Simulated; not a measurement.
The input, for the program:

```yaml
crystal:
  periodic: [false, false, false]
  atoms:
    - {symbol: B, position_ang: [0.000000, 0.000000, 0.000000]}
    - {symbol: B, position_ang: [0.000000, 0.000000, 3.592000]}
basis:
  gaussian: {orbitals: cc-pVTZ, fitting: {mean_field: def2-universal-jkfit}}
total_charge: 1
magnetization: {spin_polarized: false, initial_magnetization: 3}
hamiltonian: {xc: {name: r2SCAN}}
correlation: {method: ccsd_t, electrons: outside_noble_gas}
accuracy: high
output: {forces: true}
```

```sh
$ dft run in.yaml --threads 1 --pin off --events-out ev --progress --plain --max-ram 2393MiB
```

Log:

```
150 factors; integrals over basis functions are off by at most 2.7e-1 eV
mean field evaluation 1: about -1329.2664 eV, gradient 3.5e0 eV
mean field evaluation 2: about -1329.2665 eV, gradient 3.6e0 eV
mean field evaluation 4: about -1329.3568 eV, gradient 4.1e-1 eV
mean field evaluation 8: about -1329.3595 eV, gradient 5.9e-2 eV
mean field evaluation 16: about -1330.3966 eV, gradient 1.9e0 eV
mean field evaluation 32: about -1329.3591 eV, gradient 8.7e-2 eV
mean field evaluation 64: about -1329.1434 eV, gradient 1.8e-7 eV
mean field evaluation 96: about -1329.2593 eV, gradient 2.7e-1 eV
mean field evaluation 128: about -1328.9327 eV, gradient 2.6e-1 eV
mean field evaluation 160: about -1330.3691 eV, gradient 8.8e-1 eV
mean field -1330.46995301 eV, -48.8938689482 hartree, gradient 2.4e-8 eV, S^2 3.750000; 14 other end points of the search recorded, 0 dependent functions left out
...
cycle  38  -2.57955384 eV  change    8.0e-9 eV  update   7.7e-9
cycle  39  -2.57955384 eV  change   6.3e-10 eV  update   5.5e-9
cycle  40  -2.57955384 eV  change  -5.6e-12 eV  update   3.6e-9
cycle  41  -2.57955384 eV  change   4.5e-10 eV  update   2.3e-9
cycle  42  -2.57955384 eV  change   6.7e-10 eV  update   1.6e-9
cycle  43  -2.57955383 eV  change   5.0e-10 eV  update   1.1e-9
cycle  44  -2.57955383 eV  change   4.2e-11 eV  update  6.7e-10
cycle  45  -2.57955383 eV  change  -2.4e-10 eV  update  4.3e-10
cycle  46  -2.57955384 eV  change  -3.9e-10 eV  update  2.4e-10
cycle  47  -2.57955384 eV  change  -3.4e-10 eV  update  1.5e-10
perturbative correction -0.04860600 eV, -0.0017862377 hartree
WARN: these amplitudes may be one of several solutions (largest doubles amplitude 0.13, level shift 6.65 eV)
the calculation of the forces begins
Total energy: -1327.39739389 eV, -48.7809544833 hartree
Atom 0 at     0.000000     0.000000     0.000000 Å, force    -0.000000     0.000000     0.597145 eV/Å
Atom 1 at     0.000000     0.000000     3.592000 Å, force     0.000000     0.000000    -0.597145 eV/Å
Dipole moment:     0.000000    -0.000000     0.899989 e Å
```

Forces (eV/Å):
```
B    0.000  0.000  0.597
B    0.000  0.000 -0.597
```

Ran on 1 thread of Arm Neoverse V1, shared host: 37 s wall, 0.29 GiB peak host memory.
